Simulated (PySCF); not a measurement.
Run record: EPR job, `[CH2]CC#N` [radical].

Computed with UKS B3LYP, pcH-1 on C H N, non-relativistic, mean-field spin-orbit, GIAO (PySCF 2.14.0). Geometry: GFN2-xTB. The input is one job of a driver script: a line of settings, then coordinates in Å.

Command:
```bash
OMP_NUM_THREADS=1 python probes_run.py task.json out
```

Input:
```
{"job": {"kind": "epr", "basis": "pcH-1"}, "charge": 0, "multiplicity": 2}
C     -1.003921     0.450436     0.077923
C      0.047743    -0.516004    -0.299543
C      1.298643    -0.001847     0.230005
N      2.249010     0.453569     0.673375
H     -1.160330     1.330310    -0.515028
H     -1.449360     0.403773     1.052419
H     -0.123864    -1.502621     0.141378
H      0.151136    -0.608204    -1.385094
```

What does the run print?

```
UKS, coarse grid
  cycle   1  E = -171.35677244  |g| = 3.14e-01
  cycle   2  E = -171.18516276  |g| = 7.05e-01
  cycle   3  E = -171.40494543  |g| = 6.81e-02
  cycle   4  E = -171.40701534  |g| = 2.63e-02
  cycle   5  E = -171.40735923  |g| = 5.16e-03
  cycle   6  E = -171.40737335  |g| = 2.17e-03
  cycle   7  E = -171.40737650  |g| = 4.69e-04
UKS, final grid
  cycle   1  E = -171.40736813  |g| = 3.38e-04
  cycle   2  E = -171.40736810  |g| = 4.59e-04
  cycle   3  E = -171.40736818  |g| = 1.77e-04
  cycle   4  E = -171.40736820  |g| = 4.75e-05
  cycle   5  E = -171.40736820  |g| = 1.87e-05
E = -171.40736820 Eh   <S^2> = 0.7536 (exact 0.7500)
g shifts (ppm)      1          2          3
  rmc          -147       -147       -147
  gc              7         37         24
  oz_so         -80        534        766
  total        -220        424        643
hyperfine (MHz)  atom isotope    a_iso     a_fc   dipolar eigenvalues
    0   13C     103.74     103.74    -83.45    -82.65    166.10
    1   13C     -26.57     -26.57     -2.58      0.49      2.09
    2   13C     106.70     106.70     -5.76     -3.51      9.28
    3   14N       1.20       1.20     -2.41     -1.59      3.99
    4    1H     -62.89     -62.89    -39.75     -1.03     40.78
    5    1H     -62.91     -62.91    -39.76     -1.03     40.78
    6    1H      33.85      33.85     -5.11     -4.64      9.75
    7    1H      34.81      34.81     -5.09     -4.66      9.75
```

rmc, gc and oz_so are the mass-correction, gauge-correction and orbital-Zeeman/spin–orbit parts of the g shift along its three principal axes; a_iso is the isotropic hyperfine coupling and a_fc its Fermi-contact part. The program numbers atoms from 0.

Get g_iso from the total shifts.

Their mean is 283 ppm; added to g_e = 2.002319 it gives 2.00260.

Summary of the converged run: ⟨S²⟩ 0.754; g_iso 2.0026.

One conformer (not necessarily the lowest) at the GFN2-xTB geometry, without solvent, vibrations or thermal averaging.

Estimate the wall time. Hardware: an Arm Neoverse V2 with one thread, no GPU (shared host). And the peak memory of the process?

About 7.9 s (density and orbital grids were written too), with 0.48 GiB resident at the peak, the Python interpreter and its libraries included.
Labels such as C1 count atoms from 1, the log's own numbers from 0.
